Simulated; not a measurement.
# One elementary step

Start structure (C3H7NO, singlet), relaxed at PBE0-D4/def2-TZVP:

```csv
atom,x (Å),y (Å),z (Å)
H1,0.3432,-2.2917,-1.2960
C2,0.8759,-1.4901,-0.7914
C3,-0.0995,-0.4823,-0.2861
O4,0.5527,0.5240,0.3456
C5,-0.2307,1.5647,0.8848
N6,-1.3451,-0.6069,-0.4552
H7,1.5780,-1.0182,-1.4823
H8,1.4586,-1.8961,0.0384
H9,-0.8004,2.0808,0.1051
H10,0.4656,2.2648,1.3422
H11,-0.9197,1.1908,1.6493
H12,-1.8784,0.1601,-0.0542
```

The step: C₃H₇NO (COC(C)=N) → C₃H₇NO (C=C(N)OC); bonds formed: H1–N6; bonds broken: H1–C2. Basis: def2-TZVPP and def2-QZVPP; cores frozen in the correlated methods. Extrapolation: Hartree–Fock as exp(−7.88 √X), correlation as X^−2.97. Energies below are by CCSD(T) at an estimated basis limit (MP2 extrapolated from triple and quadruple zeta, plus CCSD(T) − MP2 in triple zeta).

Q: What are the electronic barrier and the energy of the step, from the start structure to the end structure? (To be estimated.)

A: Computed: Barrier 3.007 eV; step energy 0.591 eV (uphill); reverse barrier, their difference, 2.416 eV. Barrier and step energy count from the start structure, the reverse barrier from the end structure.

The saddle point: One imaginary mode of 1913i cm⁻¹.
| pair | start (Å) | saddle (Å) | end (Å) |
| --- | --- | --- | --- |
| H1–N6 | 2.53 | 1.28 | 1.01 |
| H1–C2 | 1.09 | 1.53 | 2.58 |

Zero-point energy (harmonic, PBE0-D4): ZPE is 2.786 eV at the start and 2.626 eV at the saddle, so the barrier goes from 3.007 to 2.846 eV.

First-order rate constant out of the start structure at 298 K by transition-state theory, with harmonic vibrational free energies alone and no tunnelling: ΔA‡ = 2.861 eV, so k = (kB T/h) exp(−ΔA‡/kB T) ≈ 10^-36 s⁻¹ (an order of magnitude at best: rotation, the number of equivalent paths and anharmonicity are left out).

No T1 diagnostic of these runs exceeds 0.015.

For scale, one of the runs: CCSD(T)/def2-TZVPP, 253 basis functions (an equivalent command: `dft run in.yaml --threads 4`). The run took 2.2 min on 4 CPU threads (shared host), with 6 GiB of host memory at its peak.
